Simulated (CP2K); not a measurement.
**doublet C2H7P+, step by step**

We compute energy and forces (doublet C2H7P+, U-revPBE/SZV-GTH), then energy and gradient (singlet C2H7P, revPBE/DZVP-GTH), then energy and forces (doublet C2H7P+, U-revPBE/DZVP-GTH), then energy and gradient (singlet C2H7P, revPBE/TZVP-GTH), then energy and forces (doublet C2H7P+, U-revPBE/TZVP-GTH), then energy and forces (singlet C2H7P, revPBE/TZV2P-GTH), then energy and gradient (doublet C2H7P+, U-revPBE/TZV2P-GTH) of C2H7P. 

Program for the calculation: CP2K 2026.2.

1 further run of the same task is left out (set aside as unsound or not needed).

**1. The molecule**

C2H7P+ has 10 atoms, charge +1, and is taken as a doublet. SMILES of the parent species: `CPC`. The shape is that of a GFN2-xTB optimisation. That shape belongs to the parent species and isn't relaxed for this state.

Bond lengths: C1–P2 1.853 Å, P2–C3 1.853 Å, C1–H4 1.089 Å, C1–H5 1.088 Å, C1–H6 1.089 Å, P2–H7 1.403 Å, C3–H8 1.089 Å, C3–H9 1.088 Å, C3–H10 1.089 Å. Some angles: C1–P2–C3 98.4°, C1–P2–H7 95.3°, C3–P2–H7 95.3°, P2–C1–H4 111.5°, P2–C1–H5 109.1°, P2–C1–H6 108.8°, P2–C3–H8 108.8°, P2–C3–H9 109.0°, P2–C3–H10 111.5°, H4–C1–H5 109.6°.

**2. Energy and forces at U-revPBE/SZV-GTH (core potential) (run 1)**

run.inp reads:

```
&GLOBAL
    PROJECT_NAME run
    RUN_TYPE ENERGY_FORCE
    PRINT_LEVEL MEDIUM
&END GLOBAL

&FORCE_EVAL
    METHOD Quickstep
    &DFT
        BASIS_SET_FILE_NAME GTH_BASIS_SETS
        POTENTIAL_FILE_NAME GTH_POTENTIALS
        CHARGE 1
        MULTIPLICITY 2
        UNRESTRICTED_KOHN_SHAM T
        &QS
            METHOD GPW
            EPS_DEFAULT 1.0E-10
        &END QS
        &MGRID
            CUTOFF 400
            REL_CUTOFF 50
            NGRIDS 4
        &END MGRID
        &POISSON
            PERIODIC NONE
            POISSON_SOLVER WAVELET
        &END POISSON
        &SCF
            SCF_GUESS ATOMIC
            EPS_SCF 1.0E-06
            MAX_SCF 30
            &OT ON
                MINIMIZER CG
                PRECONDITIONER FULL_ALL
            &END OT
            &OUTER_SCF
                EPS_SCF 1.0E-06
                MAX_SCF 8
            &END OUTER_SCF
        &END SCF
        &XC
            &XC_FUNCTIONAL
                &PBE
                    PARAMETRIZATION REVPBE
                &END PBE
            &END XC_FUNCTIONAL
        &END XC
        &PRINT
            &MOMENTS
                PERIODIC F
                REFERENCE COM
                MAX_MOMENT 1
            &END MOMENTS
            &MO_CUBES
                NLUMO 1
                NHOMO -1
                WRITE_CUBE F
            &END MO_CUBES
            &HIRSHFELD OFF
            &END HIRSHFELD
        &END PRINT
    &END DFT
    &SUBSYS
        &CELL
            ABC [angstrom] 11.8 11.8 11.8
            PERIODIC NONE
        &END CELL
        &COORD
            SCALED T
            C    0.42707966   0.55934110   0.41804237
            P    0.56198559   0.58623771   0.49375339
            C    0.56058898   0.46078771   0.58819237
            H    0.42143220   0.47193263   0.38905000
            H    0.42122119   0.61632924   0.34579915
            H    0.35678644   0.57730127   0.47510847
            H    0.63116441   0.53674958   0.41068390
            H    0.49740085   0.47388347   0.65420085
            H    0.64321356   0.45235551   0.62821780
            H    0.54072881   0.38367076   0.54160339
        &END COORD
        &KIND C
            BASIS_SET SZV-GTH-q4
            POTENTIAL GTH-PBE-q4
        &END KIND
        &KIND P
            BASIS_SET SZV-GTH-q5
            POTENTIAL GTH-PBE-q5
        &END KIND
        &KIND H
            BASIS_SET SZV-GTH-q1
            POTENTIAL GTH-PBE-q1
        &END KIND
    &END SUBSYS
    &PRINT
        &FORCES ON
        &END FORCES
    &END PRINT
&END FORCE_EVAL
```

On the command line:

```bash
$ OMP_NUM_THREADS=2 cp2k.psmp run.inp > run.out
```

Standard output:

```text
CP2K| version string:                                       CP2K version 2026.2
[...]
 GLOBAL| Method name                                                        CP2K
[...]
 GLOBAL| Run type                                                   ENERGY_FORCE
[...]
 DFT| Spin unrestricted (spin-polarized) Kohn-Sham calculation               UKS
 DFT| Multiplicity                                                             2
[...]
 DFT| Charge                                                                   1
[...]
 FUNCTIONAL| PBE:
 QS| Method:                                                                 GPW
[...]
 QS| Density cutoff [a.u.]:                                                200.0
[...]
 QS| Relative density cutoff [a.u.]:                                        25.0
[...]
                             - Atoms:                                         10
[...]
                             - Spherical basis functions:                     19
[...]
 Number of electrons:                                                         10
[...]
     1 OT CG       0.15E+00    2.4     0.14925783       -19.5891737193 -1.96E+01
[...]
     9 OT CG       0.37E+00    2.4     0.00000100       -21.3904940084 -8.49E-10
  *** SCF run converged in     9 steps ***
[...]
  Overlap energy of the core charge distribution:               0.00000199382464
  Self energy of the core charge distribution:                -52.94419355246954
  Core Hamiltonian energy:                                     13.51079001898755
  Hartree energy:                                              24.92775576111076
  Exchange-correlation energy:                                 -6.88484822988380
  Total energy:                                               -21.39049400843038
[...]
  Dipole moment [Debye]
    X=  0.3440223E+00 Y=  0.3320940E-02 Z= -0.2681268E+00  Total=      0.4361816
[...]
 HOMO - LUMO gap [eV] :    2.648250
 ENERGY| Total FORCE_EVAL ( QS ) energy [hartree]            -21.390494008501420
 FORCES| Atomic forces [hartree/bohr]
 FORCES|   Atom     x               y               z               |f|
 FORCES|      1  2.90020445E-02  3.34897953E-02  2.66037677E-02   5.16763527E-02
 FORCES|      2 -1.94783758E-02  2.54727718E-02  3.00664804E-02   4.39575075E-02
 FORCES|      3  4.99261013E-03  5.13055680E-02 -4.05955554E-03   5.17075184E-02
 FORCES|      4  1.32576233E-03 -8.66944970E-02 -2.53688642E-02   9.03397627E-02
 FORCES|      5 -8.83388994E-03  5.25197755E-02 -6.94090746E-02   8.74870509E-02
 FORCES|      6 -6.80000856E-02  1.52149376E-02  5.03387107E-02   8.59621530E-02
 FORCES|      7  6.20585914E-02 -1.72972982E-02 -5.87326942E-02   8.71779482E-02
 FORCES|      8 -5.82020184E-02  8.31389956E-03  6.26493727E-02   8.59158878E-02
 FORCES|      9  7.72113833E-02 -1.10493594E-02  3.97734736E-02   8.75534994E-02
 FORCES|     10 -1.99163058E-02 -7.12892516E-02 -5.18514135E-02   9.03735896E-02
 FORCES| Sum     1.59716206E-04 -1.36584509E-05  1.02029399E-05
 FORCES| Total atomic force                                       1.60623534E-04
[...]
```

Run time: 2.6 min. Hardware: 2 threads of AMD EPYC 9R45 (Zen 5), shared host; peak memory 1.5 GiB.

**3. Singlet neutral C2H7P: energy and gradient at revPBE/DZVP-GTH (core potential) (run 2)**

gas.inp reads:

```
&FORCE_EVAL
  METHOD QUICKSTEP
  &DFT
    BASIS_SET_FILE_NAME GTH_BASIS_SETS
    POTENTIAL_FILE_NAME GTH_POTENTIALS
    &QS
      METHOD GPW
      EPS_DEFAULT 1.0E-10
    &END QS
    &MGRID
      CUTOFF 400
      REL_CUTOFF 50
      NGRIDS 4
    &END MGRID
    &POISSON
      PERIODIC NONE
      POISSON_SOLVER WAVELET
    &END POISSON
    &SCF
      SCF_GUESS ATOMIC
      EPS_SCF 1.0E-06
      MAX_SCF 40
      &OT
        MINIMIZER CG
        PRECONDITIONER FULL_ALL
      &END OT
      &OUTER_SCF
        EPS_SCF 1.0E-06
        MAX_SCF 5
      &END OUTER_SCF
    &END SCF
    &XC
      &XC_FUNCTIONAL
        &PBE
          PARAMETRIZATION REVPBE
        &END PBE
      &END XC_FUNCTIONAL
    &END XC
    &PRINT
      &MOMENTS
        PERIODIC F
        REFERENCE COM
        MAX_MOMENT 1
      &END MOMENTS
      &MO_CUBES
        NLUMO 3
        NHOMO -1
        WRITE_CUBE F
      &END MO_CUBES
      &HIRSHFELD OFF
      &END HIRSHFELD
    &END PRINT
  &END DFT
  &SUBSYS
    &CELL
      ABC 11.8 11.8 11.8
      PERIODIC NONE
    &END CELL
    &COORD
      SCALED T
      C    0.42707966   0.55934110   0.41804237
      P    0.56198559   0.58623771   0.49375339
      C    0.56058898   0.46078771   0.58819237
      H    0.42143220   0.47193263   0.38905000
      H    0.42122119   0.61632924   0.34579915
      H    0.35678644   0.57730127   0.47510847
      H    0.63116441   0.53674958   0.41068390
      H    0.49740085   0.47388347   0.65420085
      H    0.64321356   0.45235551   0.62821780
      H    0.54072881   0.38367076   0.54160339
    &END COORD
    &KIND C
      BASIS_SET DZVP-GTH-q4
      POTENTIAL GTH-PBE-q4
    &END KIND
    &KIND P
      BASIS_SET DZVP-GTH-q5
      POTENTIAL GTH-PBE-q5
    &END KIND
    &KIND H
      BASIS_SET DZVP-GTH-q1
      POTENTIAL GTH-PBE-q1
    &END KIND
  &END SUBSYS
  &PRINT
    &FORCES ON
    &END FORCES
  &END PRINT
&END FORCE_EVAL

&GLOBAL
  PROJECT gas
  RUN_TYPE ENERGY_FORCE
  PRINT_LEVEL MEDIUM
&END GLOBAL
```

On the command line:

```bash
$ OMP_NUM_THREADS=2 cp2k.psmp gas.inp > gas.out
```

Standard output (excerpt; [...] marks lines left out):

```text
CP2K| version string:                                       CP2K version 2026.2
[...]
 GLOBAL| Method name                                                        CP2K
[...]
 GLOBAL| Run type                                                   ENERGY_FORCE
[...]
 DFT| Spin restricted Kohn-Sham (RKS) calculation                            RKS
 DFT| Multiplicity                                                             1
[...]
 DFT| Charge                                                                   0
[...]
 FUNCTIONAL| PBE:
 QS| Method:                                                                 GPW
[...]
 QS| Density cutoff [a.u.]:                                                200.0
[...]
 QS| Relative density cutoff [a.u.]:                                        25.0
[...]
                             - Atoms:                                         10
[...]
                             - Spherical basis functions:                     74
[...]
 Number of electrons:                                                         20
[...]
     1 OT CG       0.15E+00    2.0     0.19323759       -19.9025531966 -1.99E+01
[...]
    23 OT CG       0.66E-01    1.5     0.00000090       -22.1353837459 -7.31E-11
  *** SCF run converged in    23 steps ***
[...]
  Overlap energy of the core charge distribution:               0.00000199382464
  Self energy of the core charge distribution:                -52.94419355246954
  Core Hamiltonian energy:                                     15.54135600457290
  Hartree energy:                                              23.03607331814542
  Exchange-correlation energy:                                 -7.76862150999518
  Total energy:                                               -22.13538374592174
[...]
  Dipole moment [Debye]
    X= -0.6274761E+00 Y= -0.1399739E+01 Z= -0.3177751E+00  Total=      1.5665175
[...]
 WARNING : did not converge in ot_eigensolver
 number of iterations          299  exceeded maximum
 current gradient / target gradient   5.9535018679111862E-004  /    1.0000000000000001E-005
[...]
 HOMO - LUMO gap [eV] :    6.015478
 ENERGY| Total FORCE_EVAL ( QS ) energy [hartree]            -22.135383745941372
[...]
```

It took 65 s on 2 threads of AMD EPYC 9R45 (Zen 5), shared host; peak memory 1.1 GiB.

**4. Energy and forces at U-revPBE/DZVP-GTH (core potential) (run 3)**

calc.inp reads:

```
&global
  project calc
  run_type ENERGY_FORCE
  print_level MEDIUM
&end global

&force_eval
  method Quickstep
  &dft
    basis_set_file_name GTH_BASIS_SETS
    potential_file_name GTH_POTENTIALS
    charge 1
    multiplicity 2
    lsd T
    &qs
      method GPW
      eps_default 1.0E-10
    &end qs
    ! real-space grids
    &mgrid
      cutoff 400
      rel_cutoff 50
      ngrids 4
    &end mgrid
    ! isolated system
    &poisson
      periodic NONE
      poisson_solver WAVELET
    &end poisson
    &scf
      scf_guess ATOMIC
      eps_scf 1.0E-06
      max_scf 30
      &ot
        minimizer CG
        preconditioner FULL_ALL
      &end ot
      &outer_scf
        eps_scf 1.0E-06
        max_scf 8
      &end outer_scf
    &end scf
    ! functional
    &xc
      &xc_functional
        &pbe
          parametrization REVPBE
        &end pbe
      &end xc_functional
    &end xc
    &print
      &moments
        periodic F
        reference COM
        max_moment 1
      &end moments
      &mo_cubes
        nlumo 1
        nhomo -1
        write_cube F
      &end mo_cubes
      &hirshfeld OFF
      &end hirshfeld
    &end print
  &end dft
  &subsys
    ! box in angstrom
    &cell
      abc 11.8 11.8 11.8
      periodic NONE
    &end cell
    &coord
      SCALED T
      C    0.42707966   0.55934110   0.41804237
      P    0.56198559   0.58623771   0.49375339
      C    0.56058898   0.46078771   0.58819237
      H    0.42143220   0.47193263   0.38905000
      H    0.42122119   0.61632924   0.34579915
      H    0.35678644   0.57730127   0.47510847
      H    0.63116441   0.53674958   0.41068390
      H    0.49740085   0.47388347   0.65420085
      H    0.64321356   0.45235551   0.62821780
      H    0.54072881   0.38367076   0.54160339
    &end coord
    &kind C
      basis_set DZVP-GTH-q4
      potential GTH-PBE-q4
    &end kind
    &kind P
      basis_set DZVP-GTH-q5
      potential GTH-PBE-q5
    &end kind
    &kind H
      basis_set DZVP-GTH-q1
      potential GTH-PBE-q1
    &end kind
  &end subsys
  &print
    &forces ON
    &end forces
  &end print
&end force_eval
```

On the command line:

```bash
$ OMP_NUM_THREADS=2 cp2k.psmp -i calc.inp -o calc.out
```

Standard output (excerpt; [...] marks lines left out):

```text
CP2K| version string:                                       CP2K version 2026.2
[...]
 GLOBAL| Method name                                                        CP2K
[...]
 GLOBAL| Run type                                                   ENERGY_FORCE
[...]
 DFT| Spin unrestricted (spin-polarized) Kohn-Sham calculation               UKS
 DFT| Multiplicity                                                             2
[...]
 DFT| Charge                                                                   1
[...]
 FUNCTIONAL| PBE:
 QS| Method:                                                                 GPW
[...]
 QS| Density cutoff [a.u.]:                                                200.0
[...]
 QS| Relative density cutoff [a.u.]:                                        25.0
[...]
                             - Atoms:                                         10
[...]
                             - Spherical basis functions:                     74
[...]
 Number of electrons:                                                         10
[...]
     1 OT CG       0.15E+00    2.8     0.10545795       -19.7023714388 -1.97E+01
[...]
     3 OT CG       0.32E+00    2.7     0.00000040       -21.8131714632 -2.30E-10
  *** SCF run converged in     3 steps ***
[...]
  Overlap energy of the core charge distribution:               0.00000199382464
  Self energy of the core charge distribution:                -52.94419355246954
  Core Hamiltonian energy:                                     15.22297701398712
  Hartree energy:                                              23.37787300313194
  Exchange-correlation energy:                                 -7.46982992167737
  Total energy:                                               -21.81317146320320
[...]
  Dipole moment [Debye]
    X=  0.1052711E+00 Y= -0.3336330E+00 Z= -0.2752503E+00  Total=      0.4451468
[...]
 WARNING : did not converge in ot_eigensolver
 number of iterations          299  exceeded maximum
 current gradient / target gradient   2.4002142192751014E-005  /    1.0000000000000001E-005
[...]
 HOMO - LUMO gap [eV] :    2.238690
 ENERGY| Total FORCE_EVAL ( QS ) energy [hartree]            -21.813171463243236
[...]
```

It took 2.3 min on 2 threads of AMD EPYC 9R45 (Zen 5), shared host; peak memory 1.5 GiB.

Runs 4 to 6 aren't shown in full; the table further down has their settings and results.

**5. Energy and gradient at U-revPBE/TZV2P-GTH (core potential) (run 7)**

calc.inp reads:

```
&FORCE_EVAL
  METHOD Quickstep
  &DFT
    BASIS_SET_FILE_NAME GTH_BASIS_SETS
    POTENTIAL_FILE_NAME GTH_POTENTIALS
    CHARGE 1
    MULTIPLICITY 2
    LSD T
    &QS
      METHOD GPW
      EPS_DEFAULT 1.0E-10
    &END QS
    &MGRID
      CUTOFF 400
      REL_CUTOFF 50
      NGRIDS 4
    &END MGRID
    &POISSON
      PERIODIC NONE
      POISSON_SOLVER WAVELET
    &END POISSON
    &SCF
      SCF_GUESS ATOMIC
      EPS_SCF 1.0E-06
      MAX_SCF 30
      &OT
        MINIMIZER CG
        PRECONDITIONER FULL_ALL
      &END OT
      &OUTER_SCF
        EPS_SCF 1.0E-06
        MAX_SCF 8
      &END OUTER_SCF
    &END SCF
    &XC
      &XC_FUNCTIONAL
        &PBE
          PARAMETRIZATION REVPBE
        &END PBE
      &END XC_FUNCTIONAL
    &END XC
    &PRINT
      &MOMENTS
        PERIODIC F
        REFERENCE COM
        MAX_MOMENT 1
      &END MOMENTS
      &MO_CUBES
        NLUMO 1
        NHOMO -1
        WRITE_CUBE F
      &END MO_CUBES
      &HIRSHFELD OFF
      &END HIRSHFELD
    &END PRINT
  &END DFT
  &SUBSYS
    &CELL
      ABC 11.8 11.8 11.8
      PERIODIC NONE
    &END CELL
    &COORD
      SCALED T
      C    0.42707966   0.55934110   0.41804237
      P    0.56198559   0.58623771   0.49375339
      C    0.56058898   0.46078771   0.58819237
      H    0.42143220   0.47193263   0.38905000
      H    0.42122119   0.61632924   0.34579915
      H    0.35678644   0.57730127   0.47510847
      H    0.63116441   0.53674958   0.41068390
      H    0.49740085   0.47388347   0.65420085
      H    0.64321356   0.45235551   0.62821780
      H    0.54072881   0.38367076   0.54160339
    &END COORD
    &KIND C
      BASIS_SET TZV2P-GTH-q4
      POTENTIAL GTH-PBE-q4
    &END KIND
    &KIND P
      BASIS_SET TZV2P-GTH-q5
      POTENTIAL GTH-PBE-q5
    &END KIND
    &KIND H
      BASIS_SET TZV2P-GTH-q1
      POTENTIAL GTH-PBE-q1
    &END KIND
  &END SUBSYS
  &PRINT
    &FORCES ON
    &END FORCES
  &END PRINT
&END FORCE_EVAL

&GLOBAL
  PROJECT_NAME calc
  RUN_TYPE ENERGY_FORCE
  PRINT_LEVEL MEDIUM
&END GLOBAL
```

On the command line:

```bash
$ OMP_NUM_THREADS=2 cp2k.psmp -i calc.inp > calc.out 2>&1
```

Standard output (excerpt; [...] marks lines left out):

```text
CP2K| version string:                                       CP2K version 2026.2
[...]
 GLOBAL| Method name                                                        CP2K
[...]
 GLOBAL| Run type                                                   ENERGY_FORCE
[...]
 DFT| Spin unrestricted (spin-polarized) Kohn-Sham calculation               UKS
 DFT| Multiplicity                                                             2
[...]
 DFT| Charge                                                                   1
[...]
 FUNCTIONAL| PBE:
 QS| Method:                                                                 GPW
[...]
 QS| Density cutoff [a.u.]:                                                200.0
[...]
 QS| Relative density cutoff [a.u.]:                                        25.0
[...]
                             - Atoms:                                         10
[...]
                             - Spherical basis functions:                    129
[...]
 Number of electrons:                                                         10
[...]
     1 OT CG       0.15E+00    3.0     0.07448601       -19.6913028512 -1.97E+01
[...]
     1 OT CG       0.15E+00    5.5     0.00000086       -21.8382176184 -2.82E-10
  *** SCF run converged in     1 steps ***
[...]
  Overlap energy of the core charge distribution:               0.00000199382464
  Self energy of the core charge distribution:                -52.94419355246954
  Core Hamiltonian energy:                                     15.25891327842962
  Hartree energy:                                              23.31143961163898
  Exchange-correlation energy:                                 -7.46437894983949
  Total energy:                                               -21.83821761841578
[...]
  Dipole moment [Debye]
    X=  0.4965595E-01 Y= -0.2652469E+00 Z= -0.1919479E+00  Total=      0.3311581
[...]
 WARNING : did not converge in ot_eigensolver
 number of iterations          299  exceeded maximum
 current gradient / target gradient   1.3057530450424811E-004  /    1.0000000000000001E-005
[...]
 WARNING : did not converge in ot_eigensolver
 number of iterations          299  exceeded maximum
 current gradient / target gradient   3.4420759587684451E-005  /    1.0000000000000001E-005
[...]
 HOMO - LUMO gap [eV] :    2.314235
 ENERGY| Total FORCE_EVAL ( QS ) energy [hartree]            -21.838217618614784
[...]
```

It took 2.3 min on 2 threads of AMD EPYC 9R45 (Zen 5), shared host; peak memory 1.5 GiB.

**6. Overview of the runs**

| run | level | iteration cap | outer scf | partner | energy (Eh) | HOMO energy (eV) | LUMO energy (eV) | ⟨S²⟩ | wall time |
| --- | --- | --- | --- | --- | --- | --- | --- | --- | --- |
| 1 | U-revPBE/SZV-GTH (core potential) | 30 | 8 | cation | -21.390494 | -16.33 | -14.65 | 0.751 | 2.6 min |
| 2 | revPBE/DZVP-GTH (core potential) | 40 | 5 | base | -22.135384 | -5.42 | 0.59 | – | 65 s |
| 3 | U-revPBE/DZVP-GTH (core potential) | 30 | 8 | cation | -21.813171 | -13.70 | -11.90 | 0.752 | 2.3 min |
| 4 | revPBE/TZVP-GTH (core potential) | 40 | 5 | base | -22.153583 | -5.56 | 0.27 | – | 58 s |
| 5 | U-revPBE/TZVP-GTH (core potential) | 30 | 8 | cation | -21.828161 | -13.77 | -11.94 | 0.752 | 1.8 min |
| 6 | revPBE/TZV2P-GTH (core potential) | 40 | 5 | base | -22.163336 | -5.58 | 0.21 | – | 79 s |
| 7 | U-revPBE/TZV2P-GTH (core potential) | 30 | 8 | cation | -21.838218 | -13.77 | -11.90 | 0.753 | 2.3 min |

**7. Outcome**

```
                                                            quantity         value
                             run 7, U-revPBE/TZV2P-GTH: total energy  -21.83822 Eh
       run 7, U-revPBE/TZV2P-GTH: HOMO energy (highest over α and β)     -13.77 eV
        run 7, U-revPBE/TZV2P-GTH: LUMO energy (lowest over α and β)     -11.90 eV
                                     run 7, U-revPBE/TZV2P-GTH: ⟨S²⟩         0.753
                 run 7, U-revPBE/TZV2P-GTH: largest force on an atom    3.947 eV/Å
 vertical ionisation energy (to the doublet cation), revPBE/DZVP-GTH      8.768 eV
 vertical ionisation energy (to the doublet cation), revPBE/TZVP-GTH      8.855 eV
vertical ionisation energy (to the doublet cation), revPBE/TZV2P-GTH      8.847 eV
```

At revPBE/DZVP-GTH: the vertical ionisation energy comes to 8.77 eV (202 kcal/mol). −ε(HOMO) before ionisation, 5.42 eV, is 3.35 eV below this ionisation energy. At revPBE/TZVP-GTH: removing an electron at fixed nuclei costs 8.86 eV (854 kJ/mol). The negative HOMO energy of the first species, 5.56 eV, lies 3.30 eV below that difference. At revPBE/TZV2P-GTH: removing an electron at fixed nuclei costs 8.85 eV (204 kcal/mol). The negative HOMO energy of the first species, 5.58 eV, lies 3.27 eV below that difference. In run 1 the basis is minimal, so the values are rough. All runs together took 12 min, the longest 2.6 min.
